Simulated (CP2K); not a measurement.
# LiNH2 (SMILES [Li][NH2]) at SCS-MP2/aug-pcseg-1 (ngrids 4)

What is the vertical singlet–triplet gap of LiNH2 at SCS-MP2/aug-pcseg-1 (ngrids 4)? 

Program for the calculation: CP2K 2026.2.

2 further runs of the same task are left out: 2 set aside as unsound or not needed.

**1. The system as given**

LiNH2: 4 atoms, total charge 0, spin state singlet. SMILES: `[Li][NH2]`. Geometry: a GFN2-xTB relaxation, a rough one for these elements and not checked as a minimum.

Bond lengths: Li1–N2 1.688 Å, N2–H3 1.015 Å, N2–H4 1.015 Å. Angles: Li1–N2–H3 128.4°, Li1–N2–H4 128.8°, H3–N2–H4 102.8°.

**2. A single-point energy at SCS-MP2/aug-pcseg-1 (ngrids 4)**

gas.inp

```
&GLOBAL
    PROJECT gas
    RUN_TYPE ENERGY
    PRINT_LEVEL MEDIUM
&END GLOBAL

&FORCE_EVAL
    METHOD QS
    &DFT
        BASIS_SET_FILE_NAME ./aug_pcseg_1.basis
        POTENTIAL_FILE_NAME POTENTIAL
        CHARGE 0
        MULTIPLICITY 1
        &QS
            METHOD GAPW
            EPS_DEFAULT 1.0E-10
        &END QS
        &MGRID
            CUTOFF 280
            REL_CUTOFF 60
            NGRIDS 4
        &END MGRID
        &POISSON
            PERIODIC NONE
            POISSON_SOLVER MULTIPOLE
        &END POISSON
        &SCF
            SCF_GUESS ATOMIC
            EPS_SCF 1.0E-06
            MAX_SCF 80
            ADDED_MOS 5
            &DIAGONALIZATION
                ALGORITHM STANDARD
            &END DIAGONALIZATION
            &MIXING
                METHOD DIRECT_P_MIXING
                ALPHA 0.4
            &END MIXING
        &END SCF
        &XC
            &XC_FUNCTIONAL NONE
            &END XC_FUNCTIONAL
            &HF
                FRACTION 1
                &SCREENING
                    EPS_SCHWARZ 1.0E-09
                    SCREEN_ON_INITIAL_P F
                &END SCREENING
                &INTERACTION_POTENTIAL
                    POTENTIAL_TYPE COULOMB
                &END INTERACTION_POTENTIAL
                &MEMORY
                    MAX_MEMORY 1050
                &END MEMORY
            &END HF
            &WF_CORRELATION
                &MP2
                    METHOD DIRECT_CANONICAL
                &END MP2
                SCALE_S 1.2
                SCALE_T 0.333333
                MEMORY 900
            &END WF_CORRELATION
        &END XC
        &PRINT
            &MOMENTS
                PERIODIC F
                REFERENCE COM
                MAX_MOMENT 1
            &END MOMENTS
            &MO ON
                ENERGIES T
                OCCUPATION_NUMBERS T
                NDIGITS 6
                &EACH
                    QS_SCF 0
                &END EACH
                ADD_LAST NUMERIC
            &END MO
            &HIRSHFELD OFF
            &END HIRSHFELD
        &END PRINT
    &END DFT
    &SUBSYS
        &CELL
            ABC [angstrom] 13.3 12.3 12
            PERIODIC NONE
        &END CELL
        &COORD
            Li    -1.564820    -0.184090    -0.148090
            N      0.104230     0.011490     0.010810
            H      0.699800     0.716960    -0.411820
            H      0.760800    -0.544360     0.549100
        &END COORD
        &TOPOLOGY
            &CENTER_COORDINATES
            &END CENTER_COORDINATES
        &END TOPOLOGY
        &KIND Li
            BASIS_SET aug-pcseg-1
            POTENTIAL ALL
        &END KIND
        &KIND N
            BASIS_SET aug-pcseg-1
            POTENTIAL ALL
        &END KIND
        &KIND H
            BASIS_SET aug-pcseg-1
            POTENTIAL ALL
        &END KIND
    &END SUBSYS
&END FORCE_EVAL
```

The run is started by

```console
$ OMP_NUM_THREADS=1 cp2k.psmp -i gas.inp > gas.out 2>&1
```

Standard output:

```text
CP2K| version string:                                       CP2K version 2026.2
[...]
 GLOBAL| Method name                                                        CP2K
[...]
 GLOBAL| Run type                                                         ENERGY
[...]
 DFT| Spin restricted Kohn-Sham (RKS) calculation                            RKS
 DFT| Multiplicity                                                             1
[...]
 DFT| Charge                                                                   0
[...]
 QS| Method:                                                                GAPW
[...]
 QS| Density cutoff [a.u.]:                                                140.0
[...]
 QS| Relative density cutoff [a.u.]:                                        30.0
[...]
                             - Atoms:                                          4
[...]
                             - Spherical basis functions:                     54
[...]
 Number of electrons:                                                         12
[...]
     1 P_Mix/Diag. 0.40E+00    1.8     0.46094908       -62.9518136800 -6.30E+01
[...]
    13 DIIS/Diag.  0.17E-05    0.7     0.00000077       -63.0397568104 -2.87E-11
  *** SCF run converged in    13 steps ***
[...]
  Overlap energy of the core charge distribution:               0.00000035669280
  Self energy of the core charge distribution:                -56.96765747583564
  Core Hamiltonian energy:                                     -6.02885688387372
  Hartree energy:                                              20.28942790836053
  Exchange-correlation energy:                                  0.00000000000000
  Hartree-Fock Exchange energy:                                -9.16593546643178
[...]
                     Mulliken Population Analysis
 #  Atom  Element  Kind  Atomic population                           Net charge
       1     Li       1          2.535298                              0.464702
       2     N        2          7.819598                             -0.819598
       3     H        3          0.821661                              0.178339
       4     H        3          0.823444                              0.176556
 # Total charge                             12.000000                 -0.000000
[...]
  Dipole moment [Debye]
    X= -0.4825435E+01 Y= -0.5637748E+00 Z= -0.4637405E+00  Total=      4.8803403
[...]
 ENERGY| Total FORCE_EVAL ( QS ) energy [hartree]            -63.252784477682781
[...]
```

Wall time 12 s (1 thread of Arm Neoverse V1, shared host); peak memory 0.79 GiB.

**3. The triplet, same level**

calc.inp

```
&FORCE_EVAL
   METHOD Quickstep
   &DFT
      BASIS_SET_FILE_NAME ./aug_pcseg_1.basis
      POTENTIAL_FILE_NAME POTENTIAL
      MULTIPLICITY 3
      UKS T
      # Quickstep
      &QS
         METHOD GAPW
         EPS_DEFAULT 1.0E-10
      &END
      &MGRID
         CUTOFF 280
         REL_CUTOFF 60
         NGRIDS 4
      &END
      &POISSON
         PERIODIC NONE
         POISSON_SOLVER MULTIPOLE
      &END
      &SCF
         SCF_GUESS ATOMIC
         EPS_SCF 1.0E-06
         MAX_SCF 40
         &OT
            MINIMIZER DIIS
            PRECONDITIONER FULL_ALL
         &END
         &OUTER_SCF
            EPS_SCF 1.0E-06
            MAX_SCF 10
         &END
      &END
      # functional
      &XC
         &XC_FUNCTIONAL NONE
         &END
         # exact exchange
         &HF
            FRACTION 1
            &SCREENING
               EPS_SCHWARZ 1.0E-09
            &END
            &MEMORY
               MAX_MEMORY 1050
            &END
         &END
         # correlation from orbitals
         &WF_CORRELATION
            &MP2
               METHOD DIRECT_CANONICAL
            &END
            SCALE_S 1.2
            SCALE_T 0.333333
            MEMORY 900
         &END
      &END
      # extra output
      &PRINT
         &MOMENTS
            PERIODIC F
            REFERENCE COM
            MAX_MOMENT 1
         &END
         &MO_CUBES
            NLUMO 1
            NHOMO -1
            WRITE_CUBE F
         &END
         &HIRSHFELD OFF
         &END
      &END
   &END
   &SUBSYS
      # box in angstrom
      &CELL
         ABC 13.3 12.3 12
         PERIODIC NONE
      &END
      &COORD
         Li    -1.564820    -0.184090    -0.148090
         N      0.104230     0.011490     0.010810
         H      0.699800     0.716960    -0.411820
         H      0.760800    -0.544360     0.549100
      &END
      &TOPOLOGY
         &CENTER_COORDINATES
         &END
      &END
      &KIND Li
         BASIS_SET aug-pcseg-1
         POTENTIAL ALL
      &END
      &KIND N
         BASIS_SET aug-pcseg-1
         POTENTIAL ALL
      &END
      &KIND H
         BASIS_SET aug-pcseg-1
         POTENTIAL ALL
      &END
   &END
&END
&GLOBAL
   PROJECT_NAME calc
   RUN_TYPE ENERGY
   PRINT_LEVEL MEDIUM
&END
```

The run is started by

```console
$ OMP_NUM_THREADS=1 cp2k.psmp -i calc.inp -o calc.out
```

Standard output (excerpt; [...] marks lines left out):

```text
CP2K| version string:                                       CP2K version 2026.2
[...]
 GLOBAL| Method name                                                        CP2K
[...]
 GLOBAL| Run type                                                         ENERGY
[...]
 DFT| Spin unrestricted (spin-polarized) Kohn-Sham calculation               UKS
 DFT| Multiplicity                                                             3
[...]
 DFT| Charge                                                                   0
[...]
 QS| Method:                                                                GAPW
[...]
 QS| Density cutoff [a.u.]:                                                140.0
[...]
 QS| Relative density cutoff [a.u.]:                                        30.0
[...]
                             - Atoms:                                          4
[...]
                             - Spherical basis functions:                     54
[...]
 Number of electrons:                                                          7
[...]
     1 OT DIIS     0.15E+00    2.0     0.41329577       -53.8357469108 -5.38E+01
[...]
    14 OT DIIS     0.15E+00    1.1     0.00000052       -62.9804133306 -7.18E-10
  *** SCF run converged in    14 steps ***
[...]
  Overlap energy of the core charge distribution:               0.00000035669280
  Self energy of the core charge distribution:                -56.96765747583564
  Core Hamiltonian energy:                                     -6.06542998874218
  Hartree energy:                                              20.32301645760935
  Exchange-correlation energy:                                  0.00000000000000
  Hartree-Fock Exchange energy:                                -9.10085055925243
[...]
                     Mulliken Population Analysis
 #  Atom  Element  Kind  Atomic population (alpha,beta) Net charge  Spin moment
       1     Li       1         2.318482     1.166175    -0.484657     1.152307
       2     N        2         4.116087     3.122179    -0.238266     0.993907
       3     H        3         0.282286     0.355373     0.362341    -0.073087
       4     H        3         0.283145     0.356273     0.360583    -0.073128
[...]
  Dipole moment [Debye]
    X=  0.6104146E+01 Y=  0.7238668E+00 Z=  0.5977481E+00  Total=      6.1759115
[...]
 HOMO - LUMO gap [eV] :   16.105797
[...]
 ENERGY| Total FORCE_EVAL ( QS ) energy [hartree]            -63.142342348506929
[...]
```

Run time: 64 s. Hardware: 1 thread of Arm Neoverse V1, shared host; peak memory 0.84 GiB.

**4. Summary of results**

Level: SCS-MP2/aug-pcseg-1 (ngrids 4).

```
                                                           quantity         value
                                              singlet: total energy  -63.25278 Eh
   singlet: dipole moment (of the density that the program reports)        4.88 D
                       singlet: HOMO energy (Hartree–Fock orbitals)      -7.89 eV
                       singlet: LUMO energy (Hartree–Fock orbitals)      -0.01 eV
                     singlet: HOMO–LUMO gap (Hartree–Fock orbitals)       7.87 eV
                                        singlet: correlation energy    -213.0 mEh
                                              triplet: total energy  -63.14234 Eh
   triplet: dipole moment (of the density that the program reports)        6.18 D
triplet: HOMO energy (Hartree–Fock orbitals) (highest over α and β)      -4.17 eV
 triplet: LUMO energy (Hartree–Fock orbitals) (lowest over α and β)      -0.02 eV
                                        triplet: correlation energy    -161.9 mEh
                         triplet: ⟨S²⟩ of the reference determinant         2.007
                   vertical energy of the triplet above the singlet      3.005 eV
```

What this shows: At this shape the triplet lies 3.01 eV (69 kcal/mol) above the singlet.
